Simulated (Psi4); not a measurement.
**One shape, several levels: C3H4 (SMILES [CH]C=C)**

Wanted: a comparison of 4 runs (UPBE0/def2-SVP, UBP86/def2-TZVP, UOMP2/6-311G) of C3H4. 

Program for the calculation: Psi4 1.11.

## (1) The molecule

C3H4: 7 atoms, total charge 0, spin state triplet. SMILES: `[CH]C=C`. The shape is that of a GFN2-xTB optimisation.

Bond lengths: C1–C2 1.341 Å, C2–C3 1.378 Å, C1–H4 1.066 Å, C2–H5 1.098 Å, C3–H6 1.075 Å, C3–H7 1.074 Å. Angles: C1–C2–C3 126.6°, C1–C2–H5 117.3°, C3–C2–H5 116.0°, C2–C1–H4 136.0°, C2–C3–H6 120.8°, C2–C3–H7 121.3°, H6–C3–H7 117.9°.

## (2) A single-point energy at UPBE0/def2-SVP (run 1)

job.in

```
memory 1600 mb

molecule molecule1 {
  0 3
  C     -1.408180    -0.048670    -0.096440
  C     -0.091570    -0.004980    -0.345170
  C      0.921450     0.032630     0.588920
  H     -2.298100    -0.076470    -0.681850
  H      0.223030     0.000440    -1.397450
  H      0.700440     0.032550     1.640460
  H      1.952930     0.064500     0.291520
  symmetry c1
  no_reorient
  no_com
}

set basis def2-SVP
set reference uks
set puream true
set e_convergence 1e-09
set d_convergence 1e-08
set scf_type pk
set dft_radial_points 99
set dft_spherical_points 590
set maxiter 200

E, wfn = energy("pbe0", return_wfn=True)
oeprop(wfn, "LOWDIN_CHARGES", "WIBERG_LOWDIN_INDICES", "MAYER_INDICES", title="PBE0")
```

On the command line:

```sh
$ psi4 -n 1 job.in job.out
```

job.out:

```text
[...]
  Running in c1 symmetry.
[...]
  Nuclear repulsion =   59.227790210920197
[...]
  Multiplicity = 3
[...]
  Nalpha       = 12
  Nbeta        = 10
[...]
    Number of basis functions: 62
[...]
   @UKS iter   1:  -116.15613072818554   -3.81933e-01   8.83318e-03 DIIS/ADIIS
[...]
   @UKS iter  14:  -116.34416751535774   -1.86162e-12   8.37689e-09 DIIS
[...]
   @S^2 Observed:                2.051449288E+00
[...]
    Orbital Energies [Eh]
    ---------------------
    Alpha Occupied:
       1A    -10.262555     2A    -10.243793     3A    -10.242445
       4A     -0.823128     5A     -0.702461     6A     -0.563299
       7A     -0.507724     8A     -0.444247     9A     -0.400182
      10A     -0.351885    11A     -0.264836    12A     -0.222238
    Alpha Virtual:
      13A      0.047482    14A      0.088020    15A      0.120076
      16A      0.134432    17A      0.169239    18A      0.284735
      19A      0.350791    20A      0.380689    21A      0.432990
      22A      0.446928    23A      0.476711    24A      0.496142
      25A      0.529045    26A      0.542046    27A      0.619246
[...]
  @UKS Final Energy:  -116.34416751535774
   => Energetics <=
    Nuclear Repulsion Energy =             59.2277902109201975
    One-Electron Energy =                -272.2642154791078610
    Two-Electron Energy =                 110.0035499433885491
    DFT Exchange-Correlation Energy =     -13.3112921905586301
    Empirical Dispersion Energy =           0.0000000000000000
    VV10 Nonlocal Energy =                  0.0000000000000000
    Total Energy =                       -116.3441675153577393
[...]
 Multipole Moments:
 ------------------------------------------------------------------------------------
     Multipole            Electronic (a.u.)      Nuclear  (a.u.)        Total (a.u.)
 ------------------------------------------------------------------------------------
 L = 1.  Multiply by 2.5417464519 to convert [e a0] to [Debye]
 Dipole X            :          5.5394321           -5.4641431            0.0752890
 Dipole Y            :          0.2017150           -0.1986102            0.0031048
 Dipole Z            :         -1.6455358            1.3918589           -0.2536769
 Magnitude           :                                                    0.2646319
[...]
```

Wall time 29 s (1 thread of Intel Xeon Platinum 8488C (Sapphire Rapids), shared host); peak memory 0.89 GiB.

## (3) Energy and forces at UBP86/def2-TZVP (run 2)

job.inp

```
memory 1.6 GB

molecule {
  0 3
  C
  C 1 r2
  C 2 r3 1 a3
  H 1 r4 2 a4 3 d4
  H 2 r5 1 a5 4 d5
  H 3 r6 2 a6 5 d6
  H 3 r7 6 a7 2 d7

  r2 = 1.340611
  r3 = 1.378459
  a3 = 126.64828
  r4 = 1.065568
  a4 = 135.98254
  d4 = 179.65933
  r5 = 1.098315
  a5 = 117.33742
  d5 = -0.42848
  r6 = 1.074515
  a6 = 120.7963
  d6 = 179.85909
  r7 = 1.073971
  a7 = 117.93979
  d7 = 179.90006
  symmetry c1
  no_reorient
  no_com
}

set {
  reference uks
  puream true
  e_convergence 1e-09
  d_convergence 1e-08
  scf_type pk
  dft_radial_points 99
  dft_spherical_points 590
  maxiter 200
}

e, wfn = gradient("bp86/def2-TZVP", return_wfn=True)
oeprop(wfn, "QUADRUPOLE", "MULLIKEN_CHARGES", "DIPOLE")
```

On the command line:

```sh
$ psi4 -i job.inp -o job.out -n 1
```

job.out:

```text
[...]
  Running in c1 symmetry.
[...]
  Nuclear repulsion =   59.227779359848917
[...]
  Multiplicity = 3
[...]
  Nalpha       = 12
  Nbeta        = 10
[...]
    Number of basis functions: 117
[...]
   @UKS iter   1:  -116.18641997125411   -1.62556e-01   7.61824e-03 DIIS/ADIIS
[...]
   @UKS iter  13:  -116.61311672891621   -8.92442e-12   4.62544e-09 DIIS
[...]
   @S^2 Observed:                2.022135983E+00
[...]
  @UKS Final Energy:  -116.61311672891621
   => Energetics <=
    Nuclear Repulsion Energy =             59.2277793598489168
    One-Electron Energy =                -272.4935978453526104
    Two-Electron Energy =                 114.3628476153746050
    DFT Exchange-Correlation Energy =     -17.7101458587871186
    Empirical Dispersion Energy =           0.0000000000000000
    VV10 Nonlocal Energy =                  0.0000000000000000
    Total Energy =                       -116.6131167289162107
[...]
  -Total Gradient:
     Atom            X                  Y                   Z
    ------   -----------------  -----------------  -----------------
       1        0.000131187010     0.006955288031     0.012343662362
       2       -0.000122214456    -0.003209924731    -0.016122963055
       3        0.000067681421     0.001652449622    -0.001179458351
       4       -0.000030077090    -0.009510108274     0.011924220184
       5        0.000001041225    -0.004912563969    -0.000667029295
       6       -0.000038344598     0.010392267723     0.004161655366
       7       -0.000009272879    -0.001370205905    -0.010461037853
[...]
 Multipole Moments:
 ------------------------------------------------------------------------------------
     Multipole            Electronic (a.u.)      Nuclear  (a.u.)        Total (a.u.)
 ------------------------------------------------------------------------------------
 L = 1.  Multiply by 2.5417464519 to convert [e a0] to [Debye]
 Dipole X            :          0.0022979           -0.0038629           -0.0015650
 Dipole Y            :          0.1803000            0.0735406            0.2538407
 Dipole Z            :         -1.0270534            1.1723483            0.1452950
 Magnitude           :                                                    0.2924862
 L = 2.  Multiply by 1.3450342976 to convert [e a0^2] to [Debye ang]
 Quadrupole XX       :        -15.9334305            0.0001367          -15.9332938
 Quadrupole XY       :         -0.0072488            0.0079195            0.0006707
[...]
```

Wall time 65 s (1 thread of Intel Xeon Platinum 8488C (Sapphire Rapids), shared host); peak memory 0.7 GiB.

Run 3 isn't shown in full; the table further down has it.

## (4) The charge distribution at UOMP2/6-311G (sfX2C, density fitting, density fitting for correlation) (run 4)

c3h4.xyz

```xyz
7
C3H4
C     -1.408180    -0.048670    -0.096440
C     -0.091570    -0.004980    -0.345170
C      0.921450     0.032630     0.588920
H     -2.298100    -0.076470    -0.681850
H      0.223030     0.000440    -1.397450
H      0.700440     0.032550     1.640460
H      1.952930     0.064500     0.291520
```

run.py

```python
import psi4

psi4.set_memory(1600000000)
psi4.set_num_threads(1)
psi4.core.set_output_file('c3h4.out', False)

with open('c3h4.xyz') as f:
    atoms = ''.join(f.readlines()[2:])
mol = psi4.geometry('0 3\n' + atoms + '')

options = {'basis': '6-311G', 'reference': 'uhf', 'freeze_core': True, 'mp2_type': 'df', 'scf_type': 'df', 'level_shift': 0.5, 'maxiter': 50, 'relativistic': 'x2c'}
psi4.set_options(options)

energy_value, wavefunction = psi4.energy("omp2", molecule=mol, return_wfn=True)
psi4.oeprop(wavefunction, "MBIS_CHARGES", "MAYER_INDICES", "WIBERG_LOWDIN_INDICES", "ESP_AT_NUCLEI", "NO_OCCUPATIONS", title="OMP2")
print(f'total energy {energy_value:.8f} hartree = {energy_value * 27.211386:.5f} eV')
for k, v in sorted(psi4.core.scalar_variables().items()):
    print(f'{k:45s} {v:18.10f}')
```

On the command line:

```sh
$ python run.py
```

c3h4.out:

```text
[...]
  Running in c1 symmetry.
[...]
  Nuclear repulsion =   59.227790210920197
[...]
  Multiplicity = 3
[...]
  Nalpha       = 12
  Nbeta        = 10
[...]
    Number of basis functions: 51
[...]
   @DF-UHF iter   1:  -115.75716282274377   -7.88598e-01   6.02218e-03 DIIS/ADIIS
[...]
   @DF-UHF iter  15:  -115.85594928304715   -2.10321e-12   4.53044e-09 DIIS
[...]
   @S^2 Observed:                2.244176791E+00
[...]
    Orbital Energies [Eh]
    ---------------------
    Alpha Occupied:
       1A    -11.261184     2A    -11.242255     3A    -11.236471
       4A     -1.096301     5A     -0.959838     6A     -0.756325
       7A     -0.673386     8A     -0.598317     9A     -0.547219
      10A     -0.479387    11A     -0.410676    12A     -0.351001
    Alpha Virtual:
      13A      0.166517    14A      0.190433    15A      0.202731
      16A      0.211559    17A      0.240031    18A      0.399543
      19A      0.446910    20A      0.466052    21A      0.498639
      22A      0.551695    23A      0.557021    24A      0.621281
      25A      0.633909    26A      0.651930    27A      0.748073
[...]
  @DF-UHF Final Energy:  -115.85594928304715
   => Energetics <=
    Nuclear Repulsion Energy =             59.2277902109201975
    One-Electron Energy =                -272.0674900269659702
    Two-Electron Energy =                  96.9837505329986129
    Total Energy =                       -115.8559492830471527
  UHF NO Occupations:
  HONO-2 :   10  A 1.8850593
  HONO-1 :   11  A 1.0000000
[...]
 Multipole Moments:
 ------------------------------------------------------------------------------------
     Multipole            Electronic (a.u.)      Nuclear  (a.u.)        Total (a.u.)
 ------------------------------------------------------------------------------------
 L = 1.  Multiply by 2.5417464519 to convert [e a0] to [Debye]
 Dipole X            :         -1.0726291            1.1376009            0.0649717
 Dipole Y            :         -0.0384841            0.0413494            0.0028653
 Dipole Z            :          0.0531564           -0.2897888           -0.2366324
 Magnitude           :                                                    0.2454066
[...]
	DF-SCS-MP2 Total Energy (a.u.)     :  -116.07587763350611
	DF-SOS-MP2 Total Energy (a.u.)     :  -116.07538359647967
[...]
	DF-SCS-OMP2 Total Energy (a.u.)    :  -116.08606241763722
	DF-SOS-OMP2 Total Energy (a.u.)    :  -116.06659890217254
	DF-SCS(N)-OMP2 Total Energy (a.u.) :  -115.94662815094978
[...]
	DF-OMP2 Total Energy (a.u.)        :  -116.08786642979915
[...]
```

Run time: 31 s. Hardware: 1 thread of Intel Xeon Platinum 8488C (Sapphire Rapids), shared host; peak memory 0.23 GiB.

Atomic charges (e):

```tsv
atom	MBIS
C1	-0.190
C2	-0.094
C3	-0.301
H4	+0.162
H5	+0.133
H6	+0.147
H7	+0.142
```

## (5) Overview of the runs

```tsv
run	level	task	integrals	energy (Eh)	HOMO energy (eV)	LUMO energy (eV)	⟨S²⟩	wall time
1	UPBE0/def2-SVP	energy	pk	-116.344168	-6.05	-1.65	2.051	29 s
2	UBP86/def2-TZVP	gradient	pk	-116.613117	-4.96	-3.17	2.022	65 s
3	UOMP2/6-311G (density fitting, density fitting for correlation)	properties	df	-116.045220	-9.55	3.34	2.244	29 s
4	UOMP2/6-311G (sfX2C, density fitting, density fitting for correlation)	properties	df	-116.087866	-9.55	3.34	2.244	31 s
```

## (6) Outcome

| quantity | value |
| --- | --- |
| run 4: total energy | -116.08787 Eh |
| run 4: HOMO energy (Hartree–Fock orbitals) (highest over α and β) | -9.55 eV |
| run 4: LUMO energy (Hartree–Fock orbitals) (lowest over α and β) | 3.34 eV |
| run 4: correlation energy (3 core orbitals frozen) | -231.9 mEh |
| run 4: ⟨S²⟩ of the reference determinant | 2.244 |

Totals of different functionals can't be ranked against each other. Spin contamination of the reference: run 4 ⟨S²⟩ = 2.24, run 3 ⟨S²⟩ = 2.24. All runs together took 2.6 min, the longest 65 s.
